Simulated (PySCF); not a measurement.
Input for PySCF: U-B3LYP/6-31G* on CH4 (SMILES C), a point of a bond scan (R = 1.198 Å).

```python
from pyscf import gto, scf, dft, mp
from pyscf.data.elements import chemcore

mol = gto.M(
    atom='''
    C     0.00000000    0.00000000    0.00000000
    H    -0.78102489   -0.30075506   -0.85733185
    H     0.12630460    1.08176828    0.01282702
    H    -0.37572555   -0.33314761    0.96653142
    H     0.95944358   -0.47520698   -0.19996584
    ''',
    basis='6-31g*',
    cart=True,
    charge=0, spin=0, verbose=3, max_memory=1800)
mf = dft.UKS(mol, xc='b3lyp')
mf.conv_tol = 1e-8
mf.max_cycle = 100
mf.init_guess_breaksym = True
mf.kernel()
if not mf.converged:
    mf = mf.newton().run(mf.mo_coeff, mf.mo_occ)
for _ in range(4):
    mo, _, stable, _ = mf.stability(return_status=True)
    if stable:
        break
    mf.kernel(mf.make_rdm1(mo, mf.mo_occ))
```

Output:

```
converged SCF energy = -40.5127296728337  <S^2> = 1.3470114e-11  2S+1 = 1
<class 'pyscf.dft.uks.UKS'> wavefunction is stable in the internal stability analysis
```

The calculation finished and met its thresholds.

Cost: around 5 core-seconds (rough).
